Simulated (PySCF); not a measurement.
# tetrafluoroethene (C2F4): NMR shifts and spin-spin couplings at several levels of theory, part 2 of 2

PySCF 2.14.0. Atoms count from 0. Earlier steps stand in the parts before.

## 11. Shielding tensors: PBE0/pcSseg-0

Job settings and geometry (Å):

```
{"job": {"kind": "nmr", "xc": "PBE0", "basis": "pcSseg-0", "pop": true}, "charge": 0, "multiplicity": 1}
F     -1.719087    -0.363644    -0.096705
C     -0.525173     0.076749    -0.401462
F     -0.469971     0.695095    -1.554028
C      0.533041    -0.087402     0.386524
F      0.478591    -0.705196     1.539207
F      1.726841     0.354027     0.081822
```

Level: GIAO PBE0/pcSseg-0 NMR shielding, non-relativistic, gas phase.

Output:

```text
coarse grid: 6520 points
cycle   1  E = -473.9198803862  dE =  1.194e+00  |g| = 7.733e-01  |ddm| = 2.762e+00
cycle   2  E = -473.7897380520  dE =  1.301e-01  |g| = 1.226e+00  |ddm| = 1.863e+00
cycle   3  E = -474.0417454187  dE = -2.520e-01  |g| = 2.863e-02  |ddm| = 1.018e+00
cycle   4  E = -474.0419142751  dE = -1.689e-04  |g| = 8.824e-03  |ddm| = 3.681e-02
cycle   5  E = -474.0419304307  dE = -1.616e-05  |g| = 3.223e-04  |ddm| = 7.099e-03
cycle   6  E = -474.0419304601  dE = -2.938e-08  |g| = 2.547e-04  |ddm| = 6.444e-04
final grid: 68832 points
cycle   7  E = -473.9438030102  dE = -8.400e-06  |g| = 3.775e-03  |ddm| = 1.158e-02
cycle   8  E = -473.9438028084  dE =  2.018e-07  |g| = 3.888e-03  |ddm| = 4.815e-03
cycle   9  E = -473.9438047247  dE = -1.916e-06  |g| = 6.129e-04  |ddm| = 2.973e-03
cycle  10  E = -473.9438048040  dE = -7.928e-08  |g| = 1.431e-05  |ddm| = 5.699e-04
cycle  11  E = -473.9438048039  dE =  3.388e-11  |g| = 2.089e-05  |ddm| = 4.363e-05
converged SCF energy = -473.9438048039

GIAO shielding tensors (ppm)
atom      isotropic    diamagn.    paramagn.     s11        s22        s33       span
  0 F      317.388     473.210    -155.822    275.730    319.769    356.665     80.935
  1 C       29.046     247.721    -218.675     -5.518     28.178     64.478     69.996
  2 F      317.307     473.139    -155.832    276.131    319.261    356.528     80.397
  3 C       29.033     247.717    -218.683     -5.514     28.144     64.470     69.984
  4 F      317.297     473.191    -155.894    276.002    319.398    356.491     80.490
  5 F      317.333     473.157    -155.825    275.892    319.521    356.585     80.692
```

It took 2.5 s on 1 thread of Arm Neoverse V1, shared host; peak memory 0.43 GiB.

Key values: δ C1 164.5, F0 -139.0 ppm (means over like atoms).

## 12. J couplings: HF/pcJ-1

Same as in step 11 but for these lines:

```diff
@@ -1,2 +1,2 @@
-{"job": {"kind": "nmr", "xc": "PBE0", "basis": "pcSseg-0", "pop": true}, "charge": 0, "multiplicity": 1}
+{"job": {"kind": "j", "xc": "HF", "basis": "pcJ-1"}, "charge": 0, "multiplicity": 1}
 F     -1.719087    -0.363644    -0.096705
```

With the program's defaults for keys left out, this is: HF/pcJ-1 indirect spin-spin coupling, non-relativistic, gas phase.

Output:

```text
final grid: 68832 points
cycle   1  E = -473.2170209555  dE =  1.373e+00  |g| = 9.562e-01  |ddm| = 2.358e+00
cycle   2  E = -473.3432643161  dE = -1.262e-01  |g| = 5.681e-01  |ddm| = 7.183e-01
cycle   3  E = -473.3919629971  dE = -4.870e-02  |g| = 8.096e-02  |ddm| = 2.635e-01
cycle   4  E = -473.3932235068  dE = -1.261e-03  |g| = 2.009e-02  |ddm| = 5.031e-02
cycle   5  E = -473.3933676606  dE = -1.442e-04  |g| = 3.901e-03  |ddm| = 2.060e-02
cycle   6  E = -473.3933767784  dE = -9.118e-06  |g| = 7.895e-04  |ddm| = 5.412e-03
cycle   7  E = -473.3933771206  dE = -3.422e-07  |g| = 1.273e-04  |ddm| = 1.152e-03
cycle   8  E = -473.3933771276  dE = -6.982e-09  |g| = 2.039e-05  |ddm| = 1.799e-04
cycle   9  E = -473.3933771277  dE = -1.362e-10  |g| = 7.187e-06  |ddm| = 2.141e-05
converged SCF energy = -473.3933771277

Indirect spin-spin couplings (Hz)
  i      j    bonds     total        FC       PSO       DSO        SD
  0 F    1 C    1  -1366.926  -989.194   -16.811     1.153  -362.074
  0 F    2 F    2  -1225.564  -573.570    25.512    -1.016  -676.490
  0 F    3 C    2   1224.855   867.369   -13.298     0.006   370.779
  0 F    4 F    3   1537.669   743.681    36.588    -0.147   757.546
  0 F    5 F    3   1417.054   759.421  -131.492    -1.833   790.958
  1 C    2 F    1  -1365.930  -988.828   -16.691     1.154  -361.564
  1 C    3 C    1   1278.128  1105.283    -9.356     0.505   181.696
  1 C    4 F    2   1223.917   866.742   -13.294     0.005   370.464
  1 C    5 F    2   1224.265   866.939   -13.275     0.006   370.596
  2 F    3 C    2   1223.719   866.642   -13.260     0.006   370.331
  2 F    4 F    3   1415.201   758.619  -131.487    -1.832   789.902
  2 F    5 F    3   1536.604   743.199    36.593    -0.145   756.956
  3 C    4 F    1  -1366.253  -988.946   -16.741     1.153  -361.719
  3 C    5 F    1  -1366.393  -988.935   -16.762     1.154  -361.849
  4 F    5 F    2  -1225.139  -573.166    25.371    -1.015  -676.327
```

It took 11 s on 1 thread of Arm Neoverse V1, shared host; peak memory 0.75 GiB.

A normal end doesn't make this result sound: the reference is near a triplet instability, so Fermi-contact and spin-dipole terms are unreliable. Its HOMO lies at -10.94 eV, against -7.00 eV in step 3 (PBE0/6-31G*), a different level, so the two don't compare directly.

## 13. Side by side: NMR shifts

Shifts (ppm), means over like atoms, with basis size and wall time:

| run | C1 | F0 | functions | time |
| --- | --- | --- | --- | --- |
| PBE0/6-31G* | 137.6 | -132.5 | 84 | 4.1 s |
| PBE0/6-311+G(2d,p) | 148.8 | -137.0 | 162 | 9.8 s |
| PBE0/def2-SVP | 142.6 | -118.7 | 84 | 4 s |
| PBE0/def2-TZVP | 150.0 | -135.2 | 186 | 12 s |
| PBE0/cc-pVDZ | 141.2 | -129.6 | 84 | 4.2 s |
| PBE0/cc-pVTZ | 149.0 | -133.2 | 180 | 12 s |
| PBE0/aug-cc-pVDZ | 140.9 | -130.5 | 138 | 7.8 s |
| PBE0/IGLO-III | 153.1 | -136.1 | 210 | 14 s |
| PBE0/pcSseg-0 | 164.5 | -139.0 | 54 | 2.5 s |

## 14. Outcome

This closing draws on all 2 parts.

```
                                                               quantity                                             value
                                                            point group                                               D2h
                                   rotational constants (main isotopes)                              5.54, 3.25, 2.05 GHz
  13C shifts against TMS (PBE0/6-31G*, means over atoms taken as alike)                                         137.6 ppm
19F shifts against CFCl3 (PBE0/6-31G*, means over atoms taken as alike)                                        -132.5 ppm
                                               range of the shift of C1                                137.6 to 164.5 ppm
                                          property runs in this session  10, of which 0 failed and 1 gave unsound results
```

What this shows: Single values in the summary come from the first run of each kind that ended normally (PBE0/6-31G*), which need not be the best level. Over 6 steps the energy fell by 0.063 eV; of the close pairs, C1–C3 changed most, 1.366 to 1.330 Å. At PBE0/6-31G*: The widest tensor belongs to F0, F2, F4, F5: span 67 ppm, with a paramagnetic part of -140 ppm. Across the 9 runs the shift of C1 (with its like atoms) moves most, between 137.6 (PBE0/6-31G*) and 164.5 ppm (PBE0/pcSseg-0).
